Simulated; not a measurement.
Born–Oppenheimer molecular dynamics of C₂H₅O (8 atoms, charge -1, multiplicity 1). It starts at the highest image of a converged band, a first-order saddle point between two minima.

Level of theory: UKS r2SCANh-D4/6-31G.

```
ensemble                      : NVE (velocity Verlet)
time step                     : 0.5 fs
steps asked                   : 200
starting velocities drawn for : 300 K
seed                          : 12670
```

Frames 5 fs apart, positions in Å, forces in eV/Å.

Velocities at 40.0 fs (Å/ps):

```
C 11.55 -17.37 6.62
C 1.14 2.58 -13.94
O -2.86 13.73 3.33
H -23.50 -36.38 63.01
H 11.72 4.76 -26.39
H -33.88 15.47 26.23
H -48.14 10.04 -6.06
H -12.12 -35.64 -22.42
```

```xyz
8
Properties=species:S:1:pos:R:3:forces:R:3 time_fs=40.0 energy_less_start_eV=-1.050 T=1655
C -0.319 0.837 -0.101 3.79 -3.62 1.70
C -0.156 -0.741 -0.529 0.67 0.73 2.17
O 0.756 -1.155 0.938 -1.29 0.25 -0.87
H -0.952 1.152 -0.819 -2.89 2.06 -2.10
H 0.711 1.215 -0.309 -0.71 0.36 0.51
H -0.563 0.873 0.991 -0.14 0.65 -0.90
H -1.151 -1.140 -0.151 0.06 -0.20 -0.08
H 1.561 -1.498 0.536 0.50 -0.23 -0.43
8
Properties=species:S:1:pos:R:3:forces:R:3 time_fs=45.0 energy_less_start_eV=-0.800 T=1333
C -0.244 0.727 -0.060 -3.79 1.21 -2.22
C -0.154 -0.724 -0.570 -0.96 -0.03 3.13
O 0.741 -1.091 0.942 0.35 -1.31 -1.87
H -1.254 1.157 -0.665 2.38 -0.22 0.50
H 0.658 1.278 -0.358 -0.21 0.47 0.47
H -0.658 0.978 0.965 1.20 -0.54 -0.28
H -1.267 -1.087 -0.231 1.59 -0.04 -0.45
H 1.433 -1.640 0.464 -0.57 0.48 0.71
8
Properties=species:S:1:pos:R:3:forces:R:3 time_fs=50.0 energy_less_start_eV=-0.555 T=1017
C -0.222 0.640 -0.056 -3.03 5.70 -2.07
C -0.159 -0.707 -0.554 3.22 -0.29 1.21
O 0.727 -1.041 0.923 -0.35 -1.63 -1.13
H -1.186 1.176 -0.500 0.93 -0.48 -0.60
H 0.540 1.418 -0.306 0.46 -0.74 -0.18
H -0.528 0.979 0.932 0.36 -1.03 1.69
H -1.128 -1.082 -0.381 -2.00 -1.41 0.74
H 1.246 -1.751 0.495 0.40 -0.14 0.34
8
Properties=species:S:1:pos:R:3:forces:R:3 time_fs=55.0 energy_less_start_eV=-0.807 T=1340
C -0.250 0.648 -0.078 -0.05 3.68 2.65
C -0.123 -0.704 -0.508 0.29 -2.62 0.54
O 0.708 -1.017 0.886 0.14 -2.26 -1.09
H -1.048 1.183 -0.505 -2.21 0.77 -0.73
H 0.543 1.414 -0.280 0.75 -0.86 -0.17
H -0.308 0.761 1.140 -0.46 -0.02 -1.97
H -1.185 -1.277 -0.411 1.46 1.00 0.36
H 1.143 -1.863 0.607 0.08 0.31 0.40
8
Properties=species:S:1:pos:R:3:forces:R:3 time_fs=60.0 energy_less_start_eV=-0.774 T=1298
C -0.288 0.731 -0.065 -0.62 0.14 -1.84
C -0.074 -0.744 -0.455 0.40 -0.10 -1.75
O 0.691 -1.024 0.835 1.05 -1.77 1.28
H -1.235 1.280 -0.608 2.14 -1.10 1.69
H 0.682 1.239 -0.301 -0.76 0.48 -0.22
H -0.194 0.550 1.018 -1.29 1.63 0.82
H -1.024 -1.312 -0.347 -0.72 0.13 0.35
H 1.066 -1.939 0.809 -0.21 0.59 -0.34
8
Properties=species:S:1:pos:R:3:forces:R:3 time_fs=65.0 energy_less_start_eV=-0.562 T=1027
C -0.327 0.814 -0.074 4.86 -4.96 2.16
C -0.020 -0.788 -0.435 -2.00 0.78 -2.17
O 0.688 -1.052 0.804 1.68 0.61 3.04
H -1.142 1.229 -0.455 -3.59 2.07 -2.17
H 0.671 1.160 -0.362 -0.45 1.18 0.11
H -0.347 0.670 1.027 -0.24 1.09 -0.05
H -1.014 -1.309 -0.203 -0.52 0.23 -0.33
H 0.980 -1.951 0.919 0.25 -1.01 -0.59
8
Properties=species:S:1:pos:R:3:forces:R:3 time_fs=70.0 energy_less_start_eV=-0.621 T=1103
C -0.321 0.828 -0.066 -2.24 -0.26 -0.21
C 0.001 -0.814 -0.454 -3.67 1.52 0.13
O 0.712 -1.081 0.815 1.70 -1.61 2.07
H -1.336 1.370 -0.532 2.50 -1.50 0.31
H 0.586 1.358 -0.414 -0.41 0.40 0.42
H -0.550 1.020 1.066 0.96 -0.43 -1.37
H -1.150 -1.282 -0.130 1.37 0.64 -0.87
H 0.905 -2.065 0.891 -0.21 1.24 -0.49
8
Properties=species:S:1:pos:R:3:forces:R:3 time_fs=75.0 energy_less_start_eV=-0.724 T=1234
C -0.343 0.830 -0.064 2.35 0.39 -1.82
C -0.043 -0.806 -0.472 1.12 4.04 0.98
O 0.756 -1.123 0.855 -0.22 0.40 0.05
H -1.137 1.248 -0.617 -1.90 0.02 -1.62
H 0.447 1.625 -0.387 -0.02 -1.55 0.12
H -0.576 1.294 0.891 -0.06 -1.05 1.68
H -1.039 -1.136 -0.229 -1.75 -0.96 0.54
H 0.831 -2.071 0.772 0.48 -1.29 0.06
8
Properties=species:S:1:pos:R:3:forces:R:3 time_fs=80.0 energy_less_start_eV=-0.865 T=1416
C -0.342 0.840 -0.093 -2.30 -0.44 -1.56
C -0.079 -0.727 -0.469 -0.12 1.82 1.94
O 0.801 -1.172 0.896 -0.95 -1.58 -1.41
H -1.166 1.052 -0.929 0.75 0.04 1.91
H 0.348 1.619 -0.349 1.89 0.02 -0.82
H -0.607 1.298 0.947 -0.64 -1.41 -0.80
H -1.172 -1.143 -0.251 1.10 0.21 0.23
H 0.838 -2.160 0.666 0.28 1.33 0.50
8
Properties=species:S:1:pos:R:3:forces:R:3 time_fs=85.0 energy_less_start_eV=-1.072 T=1680
C -0.364 0.845 -0.150 0.52 -0.34 -0.82
C -0.108 -0.613 -0.432 0.21 -2.54 0.80
O 0.831 -1.231 0.921 -1.31 2.45 -0.42
H -1.157 0.914 -0.948 0.26 1.09 0.74
H 0.545 1.518 -0.432 -1.47 -0.77 0.71
H -0.755 1.027 0.880 0.14 0.79 -0.26
H -1.178 -1.140 -0.197 1.45 0.74 -0.03
H 0.917 -2.128 0.629 0.21 -1.42 -0.70
8
Properties=species:S:1:pos:R:3:forces:R:3 time_fs=90.0 energy_less_start_eV=-0.413 T=834
C -0.375 0.842 -0.210 -2.11 -0.41 1.73
C -0.122 -0.544 -0.383 3.57 -4.44 -2.03
O 0.843 -1.271 0.934 -0.58 0.21 -0.98
H -1.199 1.020 -0.911 0.33 0.59 -0.46
H 0.528 1.323 -0.398 1.20 2.23 0.11
H -0.886 0.917 0.776 0.51 1.91 0.77
H -0.980 -1.057 -0.118 -2.55 -1.66 0.65
H 1.022 -2.175 0.514 -0.36 1.57 0.21
8
Properties=species:S:1:pos:R:3:forces:R:3 time_fs=95.0 energy_less_start_eV=-0.794 T=1325
C -0.405 0.841 -0.234 -0.35 3.45 1.54
C -0.091 -0.567 -0.361 -1.45 -4.52 0.27
O 0.845 -1.297 0.937 -0.82 2.26 -0.24
H -1.229 1.242 -1.016 1.96 -1.11 1.18
H 0.573 1.481 -0.304 -1.59 -0.56 -0.17
H -0.898 1.198 0.791 0.57 0.02 -0.90
H -1.089 -1.164 0.017 1.36 1.07 -1.07
H 1.086 -2.030 0.370 0.32 -0.61 -0.61
```

Of the whole run (100 fs, mean temperature of the second half 1257 K): The conserved energy stayed within 0.48 meV per atom of its start (net change 0.026 meV per atom), so the integration is sound. The system heated up, since it started high on the potential surface and ran downhill. A run of 0.1 ps of so small a system gives no equilibrium averages. The orbitals stay closed-shell, which can raise the energy where a bond breaks towards radicals; this wasn't checked here. Limits of this set-up: no polarisation functions, an anion without diffuse functions, the dipole of an ion depends on the origin.

Time of the run: 10 min on 1 thread of Arm Neoverse V1 (shared host), peak memory 0.14 GiB.
